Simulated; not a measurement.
`C=CC(C)Cl` + H₂ → `C=CCCl` + CH₄ at 400 K and 1 bar (hydrogenolysis of a C–C bond).

Gas-phase electronic energies from the program, PBE0-D4/def2-TZVP geometries. CCSD(T)/CBS adds triple-zeta CCSD(T) − MP2 to the extrapolated MP2 energy (def2 sets, frozen cores). This one scheme is used for every species. Each species was taken in one conformer, which may not be the lowest.

```csv
species,CCSD(T)/CBS energy (Eh),H − E (kJ/mol),S (J/(mol·K))
`C=CC(C)Cl`,-616.18658,291.3,356.8
H₂,-1.17544,38.0,139.0
`C=CCCl`,-576.92074,211.6,321.0
CH₄,-40.46206,131.3,197.2
```

H − E and S are ideal-gas, rigid-rotor, harmonic terms from PBE0-D4/def2-TZVP, for one conformer and one mirror image of each species. For small species the MP2-based limit differs from directly extrapolated CCSD(T) by up to some mEh (0.8 for H₂); such offsets cancel only in part. 1 Eh = 2625.50 kJ/mol, R = 8.31446 J/(mol·K).

Question: By hand: ΔE, ΔH, ΔS and ΔG.

Answer: ΔE = (-576.92074) + (-40.46206) − (-616.18658) − (-1.17544) = -0.02078 Eh = -54.6 kJ/mol. Δ(H − E) = 211.6 + 131.3 − 291.3 − 38.0 = 13.6, so ΔH = -41.0 kJ/mol. ΔS = 321.0 + 197.2 − 356.8 − 139.0 = 22.4 J/(mol·K). ΔG = -41.0 − 400 × (22.4)/1000 = -50.0 kJ/mol.

Question: By hand: the equilibrium constant, and the temperature at which ΔG would vanish if ΔH and ΔS stayed fixed.

Answer: log₁₀ K = −ΔG/(RT ln 10) = 6.5. ΔH and −TΔS have one sign here, so there is no such temperature.

ΔH outweighs TΔS. A doubt of 5 kJ/mol in ΔE shifts log₁₀ K by 0.7 here. Other conformers and mirror images would add mixing entropy, several J/(mol·K) or more a flexible species. These are equilibria of isolated gas molecules and say nothing of rates. Largest T1 diagnostic: 0.010 (customary marks: 0.02 for closed shells, 0.045 for open ones).

Wall times of runs on species here (2 to 12 atoms): PBE0-D4/def2-TZVP relaxation (4 runs), 0.15 to 30 s each; PBE0-D4/def2-TZVP vibrational analysis (4 runs), 0.15 s to 2.8 min each. They ran on 2 to 4 threads of Arm Neoverse V1 (where recorded). Some hosts were shared, and the program was a development build.
